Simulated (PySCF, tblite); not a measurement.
# C₅H₆O: tautomers, NMR shifts, electronic excitations

Aim: compute the tautomers, NMR shifts, electronic excitations of C₅H₆O (`C#CCC(C)=O`).

Computed with tblite 0.8.0 and PySCF 2.14.0 and routines of our own; the level stands in each step. Atoms count from 0.

### 1 The starting structure

12 atoms, charge 0, multiplicity 1; geometry from: start built from the parent or by distance geometry.

### 2 Relaxing the molecule with GFN2-xTB

Job settings and geometry (Å):

```
{"job": {"kind": "relax", "xc": "GFN2-xTB", "basis": "xTB"}, "charge": 0, "multiplicity": 1}
C      2.220400    -0.586900     1.083400
C      1.452200     0.089600     0.390900
C      0.581000     0.890200    -0.408800
C     -0.646400     0.135400    -0.914200
C     -1.545800    -0.494800     0.162900
O     -0.919200     0.017500    -2.102100
H      2.866900    -1.162100     1.672200
H      1.114700     1.281900    -1.283800
H      0.214300     1.762300     0.145000
H     -2.467600    -0.858600    -0.317300
H     -1.821700     0.261500     0.885100
H     -1.046500    -1.337300     0.634700
```

On the command line:

```bash
$ OMP_NUM_THREADS=1 python redox_run.py task.json out
```

This one command runs all jobs of the session in turn.

Log:

```text
step      E/eV     max force
  0    -482.65960    4.404
  1    -482.23567   13.297
  2    -482.77756    1.300
  3    -482.78357    1.232
  4    -482.79694    0.225
  5    -482.80170    0.227
  6    -482.80660    0.318
  7    -482.80882    0.202
  8    -482.81016    0.115
  9    -482.81129    0.155
 10    -482.81220    0.124
 11    -482.81291    0.078
 12    -482.81359    0.080
 13    -482.81434    0.125
 14    -482.81508    0.109
 15    -482.81568    0.058
 16    -482.81611    0.049
 17    -482.81649    0.084
 18    -482.81685    0.080
 19    -482.81718    0.051
 20    -482.81751    0.047
 21    -482.81789    0.094
 22    -482.81829    0.111
 23    -482.81867    0.078
 24    -482.81900    0.052
 25    -482.81938    0.065
 26    -482.81989    0.109
 27    -482.82044    0.110
 28    -482.82080    0.056
 29    -482.82098    0.043
 30    -482.82113    0.043
 31    -482.82133    0.067
 32    -482.82157    0.063
 33    -482.82178    0.045
 34    -482.82192    0.039
 35    -482.82204    0.040
 36    -482.82217    0.045
 37    -482.82229    0.034
 38    -482.82236    0.018
 39    -482.82240    0.019
 40    -482.82244    0.025
 41    -482.82249    0.031
 42    -482.82256    0.032
 43    -482.82263    0.029
 44    -482.82273    0.043
 45    -482.82286    0.049
 46    -482.82303    0.040
 47    -482.82319    0.041
 48    -482.82332    0.033
 49    -482.82344    0.033
 50    -482.82359    0.037
 51    -482.82379    0.038
 52    -482.82397    0.043
 53    -482.82410    0.037
 54    -482.82420    0.027
 55    -482.82431    0.027
 56    -482.82445    0.041
 57    -482.82459    0.043
 58    -482.82470    0.029
 59    -482.82479    0.024
 60    -482.82487    0.024
 61    -482.82496    0.037
 62    -482.82505    0.036
 63    -482.82513    0.030
 64    -482.82516    0.044
 65    -482.82518    0.010
 66    -482.82519    0.006
```

The steps of the relaxation: (not every step is listed) (the energy doesn't fall at every step)

| step | energy from step 0 (eV) | largest force (eV/Å) |
| --- | --- | --- |
| 0 | 0.0000 | 4.4041 |
| 1 | 0.4239 | 13.2965 |
| 2 | -0.1180 | 1.3004 |
| 3 | -0.1240 | 1.2316 |
| 4 | -0.1373 | 0.2250 |
| 5 | -0.1421 | 0.2271 |
| 6 | -0.1470 | 0.3184 |
| 7 | -0.1492 | 0.2023 |
| 8 | -0.1506 | 0.1149 |
| 13 | -0.1547 | 0.1253 |
| 18 | -0.1572 | 0.0797 |
| 23 | -0.1591 | 0.0779 |
| 28 | -0.1612 | 0.0564 |
| 33 | -0.1622 | 0.0452 |
| 38 | -0.1628 | 0.0184 |
| 43 | -0.1630 | 0.0293 |
| 48 | -0.1637 | 0.0331 |
| 53 | -0.1645 | 0.0370 |
| 58 | -0.1651 | 0.0285 |
| 61 | -0.1654 | 0.0375 |
| 62 | -0.1654 | 0.0364 |
| 63 | -0.1655 | 0.0301 |
| 64 | -0.1656 | 0.0435 |
| 65 | -0.1656 | 0.0104 |
| 66 | -0.1656 | 0.0063 |

Distances of close pairs at the start and the end, largest changes first:

| bond | before (Å) | after (Å) | change (Å) |
| --- | --- | --- | --- |
| C0–C1 | 1.236 | 1.197 | -0.039 |
| C3–C4 | 1.538 | 1.504 | -0.035 |
| C3–O5 | 1.225 | 1.202 | -0.022 |
| C1–C2 | 1.428 | 1.447 | +0.019 |
| C4–H9 | 1.101 | 1.087 | -0.015 |
| C4–H10 | 1.082 | 1.088 | +0.007 |
| C2–H7 | 1.097 | 1.093 | -0.004 |
| C0–H6 | 1.047 | 1.049 | +0.002 |

The final coordinates are the input of the step that follows.

### 3 Vibrational analysis with GFN2-xTB

Job settings and geometry (Å):

```
{"job": {"kind": "ir", "xc": "GFN2-xTB", "basis": "xTB"}, "charge": 0, "multiplicity": 1}
C      2.078219    -0.606252     1.103585
C      1.393267     0.082123     0.404391
C      0.569165     0.898509    -0.459973
C     -0.687952     0.175299    -0.932702
C     -1.464432    -0.512969     0.155598
O     -1.026703     0.189117    -2.086101
H      2.684831    -1.201372     1.718087
H      1.145776     1.214931    -1.333280
H      0.251338     1.792332     0.087301
H     -2.339283    -1.005591    -0.260095
H     -1.775492     0.215539     0.901946
H     -0.826338    -1.243037     0.649189
```

Log:

```text
mode    cm-1     km/mol
  1     -29.1      6.35
  2      88.7      0.30
  3     148.5      0.86
  4     290.1      0.34
  5     328.9      2.12
  6     414.6      0.47
  7     496.3     14.65
  8     547.6      1.28
  9     641.7     24.79
 10     659.6     30.44
 11     822.5      2.92
 12     857.8      1.18
 13     992.1     10.10
 14    1014.9     14.26
 15    1021.0     13.01
 16    1117.6      7.07
 17    1184.6    181.65
 18    1262.6     10.15
 19    1367.8     38.40
 20    1413.4      8.45
 21    1447.4     15.75
 22    1453.0     10.78
 23    1784.9    395.50
 24    2295.3     21.36
 25    2937.4     11.17
 26    2975.7     11.46
 27    3024.8      9.18
 28    3035.9      3.33
 29    3058.9     13.85
 30    3400.9      7.64
ZPE 239.931  H(298)-E 261.418  G(298)-E 158.855 kJ/mol  S 344.00 J/(mol K)
```

The strongest bands and the atoms that carry them (share of the mass-weighted mode):

| cm⁻¹ | km/mol | atoms |
| --- | --- | --- |
| 496 | 14.7 | O5 45 %, C2 12 %, C4 11 % |
| 642 | 24.8 | H6 83 %, C0 12 % |
| 660 | 30.4 | H6 78 %, C0 11 % |
| 1185 | 181.7 | C3 59 %, H9 13 % |
| 1368 | 38.4 | H11 30 %, H10 28 %, H9 20 %, C4 20 % |
| 1447 | 15.8 | H11 47 %, H10 28 %, H9 19 % |
| 1785 | 395.5 | C3 62 %, O5 37 % |
| 2295 | 21.4 | C1 59 %, C0 31 % |

### 4 Optimising the geometry at B3LYP/6-31G*

Settings changed since step 3:

```diff
@@ -1,2 +1,2 @@
-{"job": {"kind": "ir", "xc": "GFN2-xTB", "basis": "xTB"}, "charge": 0, "multiplicity": 1}
+{"job": {"xc": "B3LYP", "basis": "6-31G*", "grid": 1, "kind": "geom"}, "charge": 0, "multiplicity": 1}
 C      2.078219    -0.606252     1.103585
```

Log:

```text
step   0  E = -269.28228297  max force = 0.017800
step   1  E = -269.28429088  max force = 0.003061
step   2  E = -269.28433054  max force = 0.000207
step   3  E = -269.28435527  max force = 0.001196
step   4  E = -269.28442439  max force = 0.002694
step   5  E = -269.28446297  max force = 0.001550
step   6  E = -269.28449160  max force = 0.000128
step   7  E = -269.28449503  max force = 0.000265
optimisation converged
```

Wall time 48 s (1 thread of Intel Xeon at 2.70GHz, shared host).

The steps of the relaxation:

| step | energy from step 0 (eV) | largest force component (eV/Å) |
| --- | --- | --- |
| 0 | 0.0000 | 0.9153 |
| 1 | -0.0546 | 0.1574 |
| 2 | -0.0557 | 0.0106 |
| 3 | -0.0564 | 0.0615 |
| 4 | -0.0583 | 0.1385 |
| 5 | -0.0593 | 0.0797 |
| 6 | -0.0601 | 0.0066 |
| 7 | -0.0602 | 0.0136 |

Close pairs (by a distance rule), those that changed most:

| bond | before (Å) | after (Å) | change (Å) |
| --- | --- | --- | --- |
| C2–C3 | 1.525 | 1.546 | +0.021 |
| C0–H6 | 1.049 | 1.066 | +0.018 |
| C1–C2 | 1.447 | 1.460 | +0.014 |
| C0–C1 | 1.197 | 1.208 | +0.011 |
| C3–O5 | 1.202 | 1.213 | +0.011 |
| C3–C4 | 1.504 | 1.513 | +0.009 |
| C4–H10 | 1.088 | 1.097 | +0.009 |
| C4–H11 | 1.088 | 1.096 | +0.008 |

The end geometry stands in the next job.

| at the end point | value |
| --- | --- |
| point group (found at 0.08 Å tolerance) | C1 |
| rotational constants (GHz, main isotopes) | 7.622, 2.282, 1.870 |
| dipole moment (D) | 2.36 |

### 5 Harmonic vibrations (C₅H₆O): B3LYP/6-31G*

Job settings and geometry (Å):

```
{"job": {"xc": "B3LYP", "basis": "6-31G*", "grid": 2, "kind": "hessian"}, "charge": 0, "multiplicity": 1}
C      2.129133    -0.463054     1.174323
C      1.435765     0.136631     0.388228
C      0.589909     0.845428    -0.568244
C     -0.755979     0.162366    -0.904603
C     -1.470921    -0.565186     0.212915
O     -1.210815     0.258692    -2.024953
H      2.746224    -0.991602     1.864924
H      1.111135     1.011782    -1.517290
H      0.338884     1.842322    -0.171758
H     -2.460235    -0.876947    -0.126703
H     -1.559032     0.074189     1.099876
H     -0.887597    -1.441642     0.517705
```

Log:

```text
coarse grid: 10240 points
cycle   1  E = -269.1662764372  dE =  7.598e-01  |g| = 8.801e-01  |ddm| = 3.494e+00
cycle   2  E = -268.6247612448  dE =  5.415e-01  |g| = 1.852e+00  |ddm| = 3.258e+00
cycle   3  E = -269.3188916631  dE = -6.941e-01  |g| = 2.324e-01  |ddm| = 2.563e+00
cycle   4  E = -269.3310069549  dE = -1.212e-02  |g| = 9.044e-02  |ddm| = 2.988e-01
cycle   5  E = -269.3320067972  dE = -9.998e-04  |g| = 6.497e-02  |ddm| = 1.136e-01
cycle   6  E = -269.3330520494  dE = -1.045e-03  |g| = 8.106e-03  |ddm| = 5.456e-02
cycle   7  E = -269.3330668406  dE = -1.479e-05  |g| = 2.538e-03  |ddm| = 8.219e-03
cycle   8  E = -269.3330682421  dE = -1.402e-06  |g| = 5.603e-04  |ddm| = 3.152e-03
final grid: 99480 points
cycle   9  E = -269.2844760348  dE = -1.229e-05  |g| = 5.532e-03  |ddm| = 2.148e-02
cycle  10  E = -269.2844646492  dE =  1.139e-05  |g| = 9.279e-03  |ddm| = 1.244e-02
cycle  11  E = -269.2844827293  dE = -1.808e-05  |g| = 2.276e-03  |ddm| = 9.156e-03
cycle  12  E = -269.2844837830  dE = -1.054e-06  |g| = 2.571e-04  |ddm| = 2.066e-03
cycle  13  E = -269.2844837933  dE = -1.025e-08  |g| = 1.675e-04  |ddm| = 3.461e-04
cycle  14  E = -269.2844838001  dE = -6.825e-09  |g| = 3.287e-05  |ddm| = 1.551e-04
cycle  15  E = -269.2844838004  dE = -2.627e-10  |g| = 4.971e-06  |ddm| = 3.129e-05
cycle  16  E = -269.2844838004  dE = -7.844e-12  |g| = 1.177e-06  |ddm| = 6.717e-06
converged SCF energy = -269.2844838004

mode    cm-1
  1      41.4
  2     130.4
  3     157.6
  4     334.6
  5     347.8
  6     451.1
  7     493.3
  8     564.0
  9     610.1
 10     630.5
 11     768.3
 12     855.4
 13     982.3
 14    1024.6
 15    1065.0
 16    1210.3
 17    1248.5
 18    1317.6
 19    1415.0
 20    1473.7
 21    1491.1
 22    1501.0
 23    1828.1
 24    2240.5
 25    3018.1
 26    3058.0
 27    3099.6
 28    3117.1
 29    3172.1
 30    3494.2
ZPE 246.079  H(298)-E 267.003  G(298)-E 165.859 kJ/mol  S 339.24 J/(mol K)
```

Wall time 3.6 min (1 thread of Intel Xeon at 2.70GHz, shared host); peak memory 1.4 GiB.

Zero-point energy 246.08 kJ/mol (xTB gave 239.93).

### 6 Single point (C5H6O): PBE0-D3(BJ)/def2-TZVP

Geometry: B3LYP/6-31G*.

Settings changed since step 5:

```diff
@@ -1,2 +1,2 @@
-{"job": {"xc": "B3LYP", "basis": "6-31G*", "grid": 2, "kind": "hessian"}, "charge": 0, "multiplicity": 1}
+{"job": {"kind": "sp", "xc": "PBE0", "basis": "def2-TZVP", "d3": "d3bj", "grid": 2}, "charge": 0, "multiplicity": 1}
 C      2.129133    -0.463054     1.174323
```

Log:

```text
coarse grid: 10240 points
cycle   1  E = -268.9476728567  dE =  7.554e-01  |g| = 8.399e-01  |ddm| = 3.148e+00
cycle   2  E = -268.5147034631  dE =  4.330e-01  |g| = 1.722e+00  |ddm| = 7.418e+00
cycle   3  E = -269.0821661641  dE = -5.675e-01  |g| = 1.971e-01  |ddm| = 6.250e+00
cycle   4  E = -269.0903882594  dE = -8.222e-03  |g| = 7.808e-02  |ddm| = 2.112e-01
cycle   5  E = -269.0912535518  dE = -8.653e-04  |g| = 5.061e-02  |ddm| = 7.088e-02
cycle   6  E = -269.0918544201  dE = -6.009e-04  |g| = 6.759e-03  |ddm| = 3.626e-02
cycle   7  E = -269.0918643091  dE = -9.889e-06  |g| = 2.240e-03  |ddm| = 6.422e-03
final grid: 99480 points
cycle   8  E = -269.0815504192  dE = -3.092e-05  |g| = 1.272e-02  |ddm| = 1.127e-01
cycle   9  E = -269.0814626793  dE =  8.774e-05  |g| = 2.518e-02  |ddm| = 4.539e-02
cycle  10  E = -269.0815801216  dE = -1.174e-04  |g| = 2.223e-03  |ddm| = 3.617e-02
cycle  11  E = -269.0815810977  dE = -9.761e-07  |g| = 5.480e-04  |ddm| = 2.658e-03
cycle  12  E = -269.0815811465  dE = -4.880e-08  |g| = 3.255e-04  |ddm| = 7.392e-04
cycle  13  E = -269.0815811725  dE = -2.608e-08  |g| = 3.706e-05  |ddm| = 2.117e-04
cycle  14  E = -269.0815811729  dE = -3.167e-10  |g| = 8.835e-06  |ddm| = 7.791e-05
converged SCF energy = -269.0815811729
```

Run time: 21 s. Hardware: 1 thread of Intel Xeon at 2.70GHz, shared host.

### 7 Single point (C5H6O): PBE0-D3(BJ)/def2-TZVP in benzonitrile

Geometry: B3LYP/6-31G*.

Settings changed since step 6:

```diff
@@ -1,2 +1,2 @@
-{"job": {"kind": "sp", "xc": "PBE0", "basis": "def2-TZVP", "d3": "d3bj", "grid": 2}, "charge": 0, "multiplicity": 1}
+{"job": {"kind": "sp", "xc": "PBE0", "basis": "def2-TZVP", "d3": "d3bj", "grid": 2, "solvent": "benzonitrile"}, "charge": 0, "multiplicity": 1}
 C      2.129133    -0.463054     1.174323
```

Log:

```text
final grid: 99480 points
cycle   1  E = -269.0913822343  dE = -7.438e-04  |g| = 5.342e-02  |ddm| = 3.372e-01
cycle   2  E = -269.0899118558  dE =  1.470e-03  |g| = 1.058e-01  |ddm| = 2.637e-01
cycle   3  E = -269.0919217863  dE = -2.010e-03  |g| = 4.521e-03  |ddm| = 1.507e-01
cycle   4  E = -269.0919250875  dE = -3.301e-06  |g| = 2.958e-03  |ddm| = 6.720e-03
cycle   5  E = -269.0919269709  dE = -1.883e-06  |g| = 1.122e-03  |ddm| = 3.643e-03
cycle   6  E = -269.0919272783  dE = -3.074e-07  |g| = 2.315e-04  |ddm| = 1.465e-03
cycle   7  E = -269.0919272902  dE = -1.189e-08  |g| = 5.080e-05  |ddm| = 4.419e-04
cycle   8  E = -269.0919272907  dE = -5.398e-10  |g| = 1.400e-05  |ddm| = 7.333e-05
converged SCF energy = -269.0919272907
```

Wall time 24 s (1 thread of Intel Xeon at 2.70GHz, shared host); peak memory 0.73 GiB.

### 8 Single point (C5H6O): PBE0-D3(BJ)/def2-TZVP in ethanol

Geometry: B3LYP/6-31G*.

Settings changed since step 7:

```diff
@@ -1,2 +1,2 @@
-{"job": {"kind": "sp", "xc": "PBE0", "basis": "def2-TZVP", "d3": "d3bj", "grid": 2, "solvent": "benzonitrile"}, "charge": 0, "multiplicity": 1}
+{"job": {"kind": "sp", "xc": "PBE0", "basis": "def2-TZVP", "d3": "d3bj", "grid": 2, "solvent": "ethanol"}, "charge": 0, "multiplicity": 1}
 C      2.129133    -0.463054     1.174323
```

Log:

```text
final grid: 99480 points
cycle   1  E = -269.0913637686  dE = -7.407e-04  |g| = 5.334e-02  |ddm| = 3.366e-01
cycle   2  E = -269.0898969735  dE =  1.467e-03  |g| = 1.057e-01  |ddm| = 2.634e-01
cycle   3  E = -269.0919017708  dE = -2.005e-03  |g| = 4.517e-03  |ddm| = 1.505e-01
cycle   4  E = -269.0919050658  dE = -3.295e-06  |g| = 2.954e-03  |ddm| = 6.719e-03
cycle   5  E = -269.0919069446  dE = -1.879e-06  |g| = 1.120e-03  |ddm| = 3.633e-03
cycle   6  E = -269.0919072507  dE = -3.062e-07  |g| = 2.310e-04  |ddm| = 1.462e-03
cycle   7  E = -269.0919072626  dE = -1.184e-08  |g| = 5.072e-05  |ddm| = 4.406e-04
cycle   8  E = -269.0919072631  dE = -5.365e-10  |g| = 1.398e-05  |ddm| = 7.331e-05
converged SCF energy = -269.0919072631
```

Run time: 19 s. Hardware: 1 thread of Intel Xeon at 2.70GHz, shared host; peak memory 0.73 GiB.

### 9 Relaxing the molecule with GFN2-xTB

This step treats C5H6O, `C#CCC(=C)O`.

Job settings and geometry (Å):

```
{"job": {"kind": "relax", "xc": "GFN2-xTB", "basis": "xTB"}, "charge": 0, "multiplicity": 1}
C      2.702300     0.214100    -0.415900
C      1.576200     0.501200    -0.032500
C      0.261600     0.827200     0.488000
C     -0.733100    -0.264200     0.168100
C     -1.647300    -0.227400    -0.778700
O     -0.663600    -1.370300     1.026000
H      3.660500    -0.022300    -0.774900
H      0.283400     1.025400     1.570600
H     -0.080000     1.763900     0.019300
H     -2.354700    -1.032300    -0.968400
H     -1.714900     0.636300    -1.452000
H     -1.288100    -2.053000     0.730700
```

Log:

```text
step      E/eV     max force
  0    -482.24708    2.831
  1    -482.10159    8.150
  2    -482.32703    0.881
  3    -482.33662    0.800
  4    -482.34766    0.297
  5    -482.35748    0.292
  6    -482.36234    0.228
  7    -482.36474    0.128
  8    -482.36612    0.111
  9    -482.36715    0.113
 10    -482.36782    0.069
 11    -482.36836    0.078
 12    -482.36894    0.082
 13    -482.36957    0.085
 14    -482.37010    0.060
 15    -482.37041    0.038
 16    -482.37058    0.036
 17    -482.37071    0.033
 18    -482.37083    0.035
 19    -482.37094    0.027
 20    -482.37103    0.031
 21    -482.37114    0.032
 22    -482.37126    0.040
 23    -482.37144    0.046
 24    -482.37166    0.041
 25    -482.37190    0.046
 26    -482.37212    0.043
 27    -482.37232    0.038
 28    -482.37250    0.036
 29    -482.37265    0.034
 30    -482.37276    0.028
 31    -482.37283    0.023
 32    -482.37291    0.022
 33    -482.37301    0.031
 34    -482.37312    0.033
 35    -482.37321    0.025
 36    -482.37327    0.023
 37    -482.37331    0.021
 38    -482.37337    0.025
 39    -482.37343    0.020
 40    -482.37348    0.018
 41    -482.37351    0.019
 42    -482.37354    0.016
 43    -482.37357    0.020
 44    -482.37360    0.016
 45    -482.37363    0.013
 46    -482.37364    0.012
 47    -482.37366    0.016
 48    -482.37370    0.024
 49    -482.37376    0.028
 50    -482.37383    0.024
 51    -482.37389    0.022
 52    -482.37397    0.029
 53    -482.37406    0.034
 54    -482.37417    0.032
 55    -482.37428    0.027
 56    -482.37437    0.027
 57    -482.37446    0.028
 58    -482.37457    0.037
 59    -482.37471    0.034
 60    -482.37484    0.036
 61    -482.37498    0.042
 62    -482.37518    0.046
 63    -482.37552    0.069
 64    -482.37595    0.072
 65    -482.37630    0.044
 66    -482.37651    0.039
 67    -482.37664    0.041
 68    -482.37673    0.085
 69    -482.37697    0.053
 70    -482.37720    0.021
 71    -482.37740    0.025
 72    -482.37746    0.031
 73    -482.37760    0.033
 74    -482.37775    0.030
 75    -482.37787    0.018
 76    -482.37792    0.013
 77    -482.37770    0.077
 78    -482.37796    0.013
 79    -482.37798    0.010
```

Along the way: (not every step is listed) (the energy doesn't fall at every step)

| step | energy from step 0 (eV) | largest force (eV/Å) |
| --- | --- | --- |
| 0 | 0.0000 | 2.8309 |
| 1 | 0.1455 | 8.1503 |
| 2 | -0.0799 | 0.8813 |
| 3 | -0.0895 | 0.7996 |
| 4 | -0.1006 | 0.2967 |
| 5 | -0.1104 | 0.2922 |
| 6 | -0.1153 | 0.2280 |
| 7 | -0.1177 | 0.1276 |
| 8 | -0.1190 | 0.1112 |
| 14 | -0.1230 | 0.0604 |
| 20 | -0.1240 | 0.0309 |
| 26 | -0.1250 | 0.0425 |
| 32 | -0.1258 | 0.0220 |
| 38 | -0.1263 | 0.0255 |
| 44 | -0.1265 | 0.0161 |
| 50 | -0.1268 | 0.0238 |
| 56 | -0.1273 | 0.0275 |
| 62 | -0.1281 | 0.0463 |
| 68 | -0.1297 | 0.0849 |
| 74 | -0.1307 | 0.0296 |
| 75 | -0.1308 | 0.0177 |
| 76 | -0.1308 | 0.0135 |
| 77 | -0.1306 | 0.0765 |
| 78 | -0.1309 | 0.0127 |
| 79 | -0.1309 | 0.0099 |

Close pairs (by a distance rule), those that changed most:

| bond | before (Å) | after (Å) | change (Å) |
| --- | --- | --- | --- |
| C3–O5 | 1.402 | 1.362 | -0.040 |
| C0–C1 | 1.224 | 1.196 | -0.028 |
| C4–H10 | 1.097 | 1.073 | -0.024 |
| C4–H9 | 1.088 | 1.077 | -0.011 |
| C2–H8 | 1.102 | 1.092 | -0.009 |
| C3–C4 | 1.317 | 1.325 | +0.008 |
| C2–H7 | 1.101 | 1.093 | -0.008 |
| O5–H11 | 0.971 | 0.965 | -0.007 |

The next job starts from the end point, and lists it.

### 10 Infrared spectrum with GFN2-xTB

Job settings and geometry (Å):

```
{"job": {"kind": "ir", "xc": "GFN2-xTB", "basis": "xTB"}, "charge": 0, "multiplicity": 1}
C      2.538048     0.295415    -0.609402
C      1.506437     0.532503    -0.052177
C      0.243522     0.791777     0.613237
C     -0.765107    -0.268860     0.245136
C     -1.420747    -0.294551    -0.906129
O     -0.910653    -1.201591     1.226261
H      3.447217     0.098541    -1.093541
H      0.396284     0.770028     1.694857
H     -0.120969     1.778394     0.318119
H     -2.122474    -1.076286    -1.145210
H     -1.263807     0.461077    -1.651362
H     -1.525354    -1.887817     0.940544
```

Log:

```text
mode    cm-1     km/mol
  1       5.9      0.02
  2     130.1      0.79
  3     285.7      0.03
  4     345.8      2.32
  5     369.8      5.32
  6     448.4     25.49
  7     493.7    141.92
  8     595.5     22.61
  9     638.4     21.90
 10     666.8     22.79
 11     708.1      4.00
 12     831.5     31.22
 13     888.7      7.72
 14     923.6      1.05
 15     975.9     11.01
 16    1008.7      3.55
 17    1120.5    100.78
 18    1173.0    131.20
 19    1258.1      3.63
 20    1311.0     56.38
 21    1409.5     18.33
 22    1422.5      6.03
 23    1729.5    167.00
 24    2296.9     20.00
 25    2966.4     20.61
 26    2978.1     13.29
 27    3105.0     33.20
 28    3165.8     22.87
 29    3399.7      4.24
 30    3523.9      6.12
ZPE 240.309  H(298)-E 261.040  G(298)-E 158.847 kJ/mol  S 342.76 J/(mol K)
```

Which atoms move in the most intense modes:

| cm⁻¹ | km/mol | atoms |
| --- | --- | --- |
| 448 | 25.5 | O5 21 %, C3 16 %, H11 16 %, C4 12 % |
| 494 | 141.9 | H11 77 % |
| 832 | 31.2 | H10 40 %, H9 36 %, C4 22 % |
| 1120 | 100.8 | H7 41 %, H8 25 %, H11 11 % |
| 1173 | 131.2 | H11 47 %, H8 18 %, O5 13 % |
| 1311 | 56.4 | C3 43 %, C2 19 %, H7 13 %, H11 11 % |
| 1730 | 167.0 | C3 56 %, C4 36 % |
| 3105 | 33.2 | H9 88 % |

(Part 1 of 3 ends here.)
